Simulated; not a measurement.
The same path of BH4N + H4Si (11 atoms, charge 0, multiplicity 1) was run twice with different band settings. Lost on the way: B1–H2, Si7–H11. Made: B1–Si7, H2–H11.

These are results of RKS PBE-D4/6-31G*, not measurements.

Relaxed end points:

```xyz
11
Properties=species:S:1:pos:R:3
B -0.206 -0.760 -0.524
H -0.255 -1.597 0.342
N 0.994 -0.066 -0.722
H 1.835 -0.230 -0.170
H 1.117 0.653 -1.433
H -1.148 -0.498 -1.230
Si 0.413 2.649 1.359
H 0.302 3.886 2.200
H 1.453 2.883 0.304
H -0.908 2.366 0.716
H 0.827 1.502 2.228
```

```xyz
11
Properties=species:S:1:pos:R:3
B 0.224 0.591 -0.415
H -0.307 -0.975 2.711
N 1.265 0.267 -1.291
H 1.342 -0.637 -1.758
H 2.024 0.904 -1.529
H -0.619 -0.252 -0.218
Si 0.162 2.420 0.452
H 0.229 2.337 1.954
H 1.308 3.300 0.014
H -1.107 3.161 0.125
H -0.095 -0.327 3.026
```

Common settings: movable images 5; climbing image yes; spring 5.0 eV/Å²; optimiser quadratic models (default); force threshold 0.05 eV/Å; iteration limit 60; end points relaxed.

| run | start path |
| --- | --- |
| 1 | through a guess of the saddle point |
| 2 | straight line |

Question: What does each run give, and how far can it be trusted?

Answer: Run 1: converged after 20 iterations, highest image 1.424 eV above the first end. Neighbouring images differ by up to 1.2 eV, so the band resolves the path poorly. A vibrational analysis at the climbing image gives one clearly imaginary mode, 637i cm⁻¹: a first-order saddle point.
Run 2: converged after 21 iterations, highest image 1.424 eV above the first end. Neighbouring images differ by up to 1.2 eV, so the band resolves the path poorly. Another band between the same ends (5 images) ends at a top of the same energy, where a vibrational analysis finds 1 clearly imaginary mode.
The orbitals stay closed-shell, which can raise the energy where a bond breaks towards radicals; this wasn't checked here.

Wall time of the runs: PBE-D4/6-31G* relaxation (2 runs, 11 atoms), 35 to 75 s each; PBE-D4/6-31G* vibrational analysis, 90 s; PBE-D4/6-31G* path search (2 runs, 11 atoms), 3.5 to 3.8 min each. They ran on one thread of Arm Neoverse V1. Launch command: `dft run input.yaml --threads 1 --pin off --max-ram 2048MiB --backend cpu --events-out ev --progress --plain --runs-dir out`. Each time covers all that its run computed. The hosts were shared, and the program was a development build.
